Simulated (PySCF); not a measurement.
Metal–ligand bonds in Zn(OCH3)1–Y. All species are isolated molecules in the gas phase. One relaxed conformer stands for each flexible species; it need not be the lowest. Multiplicities are imposed; where one is given, others were not computed. Strings in code marks are SMILES.

Computed with PBE-D3(BJ)/def2-TZVP // BP86-D3(BJ)/def2-SVP (PySCF 2.14.0). 

```
species                     HOMO (eV)  mean distance from the central atom to its bonded neighbours (Å)
-------------------------  ----------  ----------------------------------------------------------------
Y = Cl                     (withheld)                                                             1.943
Y = F ([Zn(OCH3)(F)])      (withheld)                                                             1.759
Y = Br                          -6.22                                                             2.010
Y = OH ([Zn(OCH3)(OH)])         -6.01                                                        (withheld)
Y = NH2 ([Zn(OCH3)(NH2)])       -5.80                                                             1.806
Y = CH3 ([Zn(OCH3)(CH3)])       -5.63                                                             1.858
Y = SH                          -6.05                                                             1.979
free radical NH2                    –                                                                 –
```

Q: Complete the blanks.

A: 
- Y = Cl, HOMO (eV): -6.26
- Y = F ([Zn(OCH3)(F)]), HOMO (eV): -6.32
- Y = OH ([Zn(OCH3)(OH)]), mean distance from the central atom to its bonded neighbours (Å): 1.780
